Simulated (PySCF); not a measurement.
How PBE and PBE0 compare on the HOMO–LUMO gap of the Kohn–Sham levels of molecules with a metal or metalloid centre.

Values in eV, from PySCF. Where two bases are given, the first is that of PBE. PBE0 is a level with its own limits.

```csv
system,basis,PBE,PBE0,PBE − PBE0
Si(F)2(GeH3)(OH) singlet,def2-TZVP,7.00,9.13,-2.14
Ga2(mu-OMe)2(H)4 singlet,def2-TZVP,4.84,7.02,-2.18
B(Br)3 singlet,def2-TZVP,4.08,6.20,-2.12
Al(Me)(Vi)2 singlet,def2-TZVP,4.14,6.29,-2.15
B(Me)(OMe)(nPr) singlet,def2-SVP,5.99,8.46,-2.46
Ga(F)2(Br) singlet,def2-TZVP,4.85,7.17,-2.32
Ge(CF3)3(Cl) singlet,def2-TZVP,6.07,8.50,-2.43
B(F)(Cl)(Et) singlet,def2-TZVP,6.09,8.54,-2.45
Cd(H)(Me) singlet,def2-TZVP,5.13,6.89,-1.76
Si(CCH)(H)(OH)2 singlet,def2-TZVP,5.82,8.07,-2.25
F[SiH](F)O[SiH2]O[SiH3] singlet,def2-TZVP,6.48,8.78,-2.30
Be(H)(SiH3) singlet,def2-TZVP,4.54,6.48,-1.95
B(H)(OH)(nPr) singlet,def2-TZVP,6.02,8.44,-2.42
Bi(Cl)2(OH) singlet,def2-TZVP,4.61,6.71,-2.10
Y(Cl)3 singlet,def2-TZVP,4.07,6.22,-2.15
Cl[SiH2]N[Si](Cl)(Cl)Cl singlet,def2-TZVP,5.97,8.37,-2.40
Al(F)(Cl)(Et) singlet,def2-TZVP,5.74,7.84,-2.10
Al(Et)(OMe)(NH2) singlet,def2-TZVP,5.10,7.33,-2.22
In(H)2(OSiMe3) singlet,def2-SVP,3.97,6.05,-2.07
Te(Cl)2 singlet,def2-TZVP,1.88,3.84,-1.96
Si(Cl)4 singlet,def2-TZVP,6.32,8.78,-2.45
Se(Cl)4 singlet,def2-TZVP,2.54,4.40,-1.85
Al2(mu-NH2)2(H)4 singlet,def2-TZVP,5.67,7.70,-2.03
Si(H)(Me)(Et)(NH2) singlet,def2-TZVP,5.75,7.98,-2.23
```

What do these rows say about the size and sign of the difference from PBE0?

The mean difference from PBE0 is -2.19 eV (median -2.16) and the mean absolute one 2.19 eV (median 2.16); PBE lies above in 0 and below in 24 of 24 cases. It is closest for Cd(H)(Me) singlet (-1.76), Se(Cl)4 singlet (-1.85), Be(H)(SiH3) singlet (-1.95) and furthest off for B(Me)(OMe)(nPr) singlet (-2.46), Si(Cl)4 singlet (-2.45), B(F)(Cl)(Et) singlet (-2.45).
